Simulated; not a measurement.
**Energy profile**

The step: C₃H₉N (CC(C)N) → C₃H₆ (C=CC) + NH₃; bonds formed: N1–H8; bonds broken: N1–C2, C5–H8 (atoms numbered as in the saddle structure below).

N1  (-0.344, -1.240, 0.579)
C2  (-0.357, 0.259, 0.067)
C3  (0.140, 0.246, -1.362)
H4  (-1.415, 0.548, 0.106)
C5  (0.567, 0.870, 1.050)
H6  (0.076, 1.388, 1.874)
H7  (1.344, 1.488, 0.603)
H8  (0.545, -0.921, 1.173)
H9  (-0.263, -1.981, -0.120)
H10  (-1.125, -1.440, 1.200)
H11  (0.095, 1.260, -1.761)
H12  (1.186, -0.074, -1.390)
H13  (-0.448, -0.402, -2.017)
(Å)

Electronic energies by CCSD(T) at an estimated basis limit (MP2 extrapolated from triple and quadruple zeta, plus CCSD(T) − MP2 in triple zeta), on PBE0-D4/def2-TZVP structures; C3H9N, singlet; no counterpoise correction. Program: an electronic-structure code. Basis: def2-TZVPP and def2-QZVPP. Cores are frozen in the correlated methods. Extrapolation: Hartree–Fock as exp(−7.88 √X), correlation as X^−2.97.

Give the profile in kJ/mol, counted from the start structure. (To be estimated.)

The calculation gives:
```json
{"point": "start structure", "kJ/mol": "0.0"}
{"point": "saddle", "kJ/mol": "306.3"}
{"point": "end structure", "kJ/mol": "63.3"}
{"point": "separated: NH3 (N1, H8, H9, H10; singlet) + C3H6 (linked as [CH2][CH][CH3]; C2, C3, H4, C5, H6, H7, H11, H12, H13; singlet)", "kJ/mol": "72.5"}
```

The T1 diagnostic stays at or below 0.013.

For scale, one of the runs: CCSD(T)/def2-TZVPP, 250 basis functions, launched by `dft run in.yaml --threads 4 --pin off --events-out ev --progress --plain --max-ram 9574MiB`. The run took 89 s on 4 CPU threads of an Arm Neoverse V2 (shared host), with 5.6 GiB of host memory at its peak.
